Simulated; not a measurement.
in.yaml

```yaml
crystal:
  periodic: [false, false, false]
  atoms:
    - {symbol: Hf, position_ang: [0.050000, 0.300000, -1.412040]}
    - {symbol: H, position_ang: [0.000000, 0.000000, -1.712040]}
    - {symbol: H, position_ang: [0.000000, 0.000000, 1.712040]}
basis:
  gaussian: {orbitals: def2-SVP}
magnetization: {spin_polarized: false, initial_magnetization: 4}
hamiltonian: {pseudopotentials: {relativity: scalar}}
correlation: {active_space: {window: {electrons: 4, orbitals: 10}, states: [{multiplicity: 5, weights: [1, 0.5]}], root: 0}}
```

```sh
$ dft run in.yaml --threads 1 --pin off --events-out ev --progress --plain --max-ram 2393MiB
```

What does the program do with this input?

Converged. The input was made wrong on purpose (atoms on top of each other), so the run isn't a sound calculation of what was asked.
```
714 factors; integrals over basis functions are off by at most 2.3e-7 eV
mean field evaluation 1: about -1139.4285 eV, gradient 1.1e1 eV
mean field evaluation 2: about -1139.4647 eV, gradient 1.1e1 eV
mean field evaluation 4: about -1140.7498 eV, gradient 2.1e0 eV
mean field evaluation 8: about -1140.8185 eV, gradient 2.5e-1 eV
mean field evaluation 16: about -1140.8234 eV, gradient 5.7e-2 eV
mean field evaluation 32: about -1140.2961 eV, gradient 4.7e-3 eV
mean field evaluation 64: about -1140.1884 eV, gradient 1.5e-6 eV
mean field evaluation 96: about -1140.8276 eV, gradient 4.3e-1 eV
mean field evaluation 128: about -1140.8168 eV, gradient 2.7e-1 eV
mean field evaluation 160: about -1140.7820 eV, gradient 5.9e-1 eV
mean field evaluation 192: about -1140.2953 eV, gradient 1.8e-1 eV
mean field evaluation 224: about -1140.8249 eV, gradient 7.5e-1 eV
mean field evaluation 256: about -1140.8216 eV, gradient 7.5e-2 eV
a density is far from that of the atoms, so the factors are made again for it
755 factors; integrals over basis functions are off by at most 2.2e-7 eV
mean field evaluation 288: about -1140.8211 eV, gradient 8.8e-2 eV
mean field evaluation 320: about -1140.8278 eV, gradient 7.4e-3 eV
mean field evaluation 352: about -1140.8278 eV, gradient 1.6e-2 eV
mean field evaluation 384: about -1140.1902 eV, gradient 3.9e-1 eV
mean field evaluation 416: about -1140.8100 eV, gradient 1.8e-1 eV
mean field evaluation 448: about -1140.8275 eV, gradient 5.0e-2 eV
mean field evaluation 480: about -1140.2012 eV, gradient 5.8e-2 eV
mean field evaluation 512: about -1140.7941 eV, gradient 5.1e-1 eV
mean field evaluation 544: about -1140.8278 eV, gradient 1.7e-6 eV
mean field -1140.82779033 eV, -41.9246480139 hartree, gradient 3.7e-6 eV, S^2 6.000000; 20 other end points of the search recorded, 0 dependent functions left out
reference -1140.82779033 eV, -41.9246480139 hartree; 9, 5 occupied and 33, 37 virtual orbitals, 755 factors
state -1141.12797980 eV, -41.9356797732 hartree
state -1140.49694311 eV, -41.9124896026 hartree
Total energy: -1141.12797980 eV, -41.9356797732 hartree
Relativity: scalar
```

The calculation behind this (3 atoms in its input) took 10 s of wall time on one thread of Arm Neoverse V2. The host was shared with other jobs. The program was a development build.
